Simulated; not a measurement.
System: C$_{2}$H$_{7}$ClOSi$_{2}$, charge 0, multiplicity 1. 
Coordinates optimised at B3LYP-D3(BJ)/def2-TZVP:
SMILES: ClC(=C)[SiH2]O[SiH3]
```xyz
13

C     -2.5977    -0.4263     0.6081
C     -1.4175    -0.3683     0.0058
Cl    -1.1975     0.6659    -1.4069
Si     0.1228    -1.3068     0.4982
O      1.3497    -0.2703     0.7757
Si     2.1784     1.0549     0.2696
H     -3.4614     0.1310     0.2670
H     -2.7193    -1.0553     1.4817
H     -0.1794    -2.0490     1.7397
H      0.4875    -2.2307    -0.5968
H      3.4197     1.1377     1.0690
H      2.5177     0.9299    -1.1656
H      1.3676     2.2730     0.4834
```


Property: enthalpy of formation at 298 K (from the atomisation energy, B3LYP-D3(BJ)/def2-TZVP harmonic zero-point and thermal terms from the program, and the atoms' enthalpies of formation in the G2/97 table, which holds older values for B and Si; no spin-orbit terms, and no core term in the frozen-core levels), in eV. Valence correlation only, unless marked. UHF or UKS for open shells. No spin-orbit coupling. Non-relativistic unless marked X2C. The coupled-cluster limit lacks core correlation, which all-electron functionals hold. CBS marks a two-point X^-3 extrapolation of the correlation energy; Hartree-Fock from the larger set.

| level | program | enthalpy of formation at 298 K (eV) |
|---|---|---|
| PBE-D4/def2-TZVPD | unnamed code + dftd4 | -3.85 |
| BLYP-D3(BJ)/def2-TZVPD | unnamed code + dftd3 | -3.16 |
| BHLYP-D4/def2-TZVPD | unnamed code + dftd4 | -2.30 |
| HSE06/def2-TZVPD | unnamed code | -2.95 |

Problem. Predict the CCSD(T)/CBS(cc-pV(T+d)Z,cc-pV(Q+d)Z) result.

Solution. -3.65 eV
